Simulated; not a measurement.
Input (SVWN5/def2-TZVPD):

Input:
```yaml
crystal:
  periodic: [false, false, false]
  atoms:
    - {symbol: C, position_ang: [0.10850459, 0.05504033, -0.05250686]}
    - {symbol: O, position_ang: [0.22328157, 1.21371744, -0.51862629]}
    - {symbol: O, position_ang: [-1.20140996, -0.25340913, 0.44854802]}
    - {symbol: H, position_ang: [-1.65579332, 0.58035355, 0.27135946]}
    - {symbol: C, position_ang: [1.01286197, -0.97365632, 0.06482395]}
    - {symbol: H, position_ang: [0.72779788, -1.92009361, 0.50193316]}
    - {symbol: H, position_ang: [2.02482319, -0.83103053, -0.28656900]}
basis:
  gaussian:
    orbitals: def2-TZVPD
hamiltonian:
  xc: {name: SVWN5}
total_charge: -1
output: {forces: true}
```

Output:

```
WARN dft: RAYON_NUM_THREADS=4 ignored (pool sized by the plan → 4); use --threads N
Functional definition: SVWN5
integrals: 0.07 GiB planned
869 factors; their error is unknown
mean field: 0.67 GiB planned
mean field evaluation 1: about -6165.0902 eV, gradient 5.5e1 eV
mean field evaluation 2: about -6129.3459 eV, gradient 1.0e2 eV
mean field evaluation 4: about -6171.1147 eV, gradient 1.9e1 eV
mean field evaluation 8: about -6171.8811 eV, gradient 7.2e-1 eV
mean field evaluation 16: about -6171.8587 eV, gradient 8.8e-5 eV
mean field -6171.85872826 eV, -226.8116248274 hartree, gradient 3.3e-5 eV, S^2 0.000000; 0 other end points of the search recorded, 0 dependent functions left out
the calculation of the forces begins
reference -6171.85877324 eV, -226.8116264804 hartree; 16, 16 occupied and 165, 165 virtual orbitals, 869 factors
Total energy: -6171.85877324 eV, -226.8116264804 hartree
Atom 0 at     0.108505     0.055040    -0.052507 Å, force    -0.242455    -0.127362     0.118959 eV/Å
Atom 1 at     0.223282     1.213717    -0.518626 Å, force    -0.050668    -0.096451     0.050915 eV/Å
Atom 2 at    -1.201410    -0.253409     0.448548 Å, force     0.637286    -0.489553    -0.005129 eV/Å
Atom 3 at    -1.655793     0.580354     0.271359 Å, force    -0.208379     0.559988    -0.147530 eV/Å
Atom 4 at     1.012862    -0.973656     0.064824 Å, force    -0.331863     0.385559    -0.046066 eV/Å
Atom 5 at     0.727798    -1.920094     0.501933 Å, force    -0.131403    -0.308430     0.153793 eV/Å
Atom 6 at     2.024823    -0.831031    -0.286569 Å, force     0.327482     0.076249    -0.124943 eV/Å
Dipole moment:    -0.332475    -0.035025     0.111033 e Å
```
